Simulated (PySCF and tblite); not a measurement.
Results of a calculation; reference values are marked as such.
C5H8, numbered as in [CH:1]#[C:2][CH2:3][CH2:4][CH3:5].

Search: ETKDG and KDG, MMFF94s, GFN2-xTB, 90 starts; geometries at PBE0-D3(BJ)/def2-SVP. Energies: PBE0-D3(BJ)/def2-TZVP, with GFN2-xTB thermal terms (modes under about 100 cm⁻¹ blended into free rotors). Symmetry numbers and mirror images are counted. Conformers within 4 kcal/mol (GFN2-xTB free energy) were kept, 7 at most. Couplings: B3LYP/pcSseg-1 with pcJ-1 on H (gas phase; spin-dipole term only for pairs with B, N, F, Si or P). Couplings are for ¹H; a prime marks the second kind of pair between the same two sets of atoms. Codes: tblite and PySCF.

Torsions listed: C2–C3–C4–C5. Of a mirror pair one member is shown.

```json
{"conformer": "1", "shape": "-63°", "weight %": "68.6"}
{"conformer": "2", "shape": "180°", "weight %": "31.4"}
```

Give the couplings in each conformer and the averages at 298.15 K (pairs that fast motion interchanges averaged).


| coupling | pairs | 1 | 2 | average (Hz) |
| --- | --- | --- | --- | --- |
| ⁴J(H1,H3) | 2 | -4.3 | -4.3 | -4.3 |
| ²J(H3,H3) | 1 | -19.4 | -19.1 | -19.3 |
| ³J(H3,H4) | 2 | 3.6 | 14.9 | 7.1 |
| ³J(H3,H4′) | 2 | 9.8 | 4.6 | 8.2 |
| ²J(H4,H4) | 1 | -14.8 | -15.2 | -14.9 |
| ³J(H4,H5) | 6 | 8.1 | 8.2 | 8.2 |
| ²J(H5,H5) | 3 | -14.3 | -14.3 | -14.3 |

Timing: the run behind this (13 atoms in its input) took 38 s on one thread of AMD EPYC 9R45. The host was shared, so the time is rough.
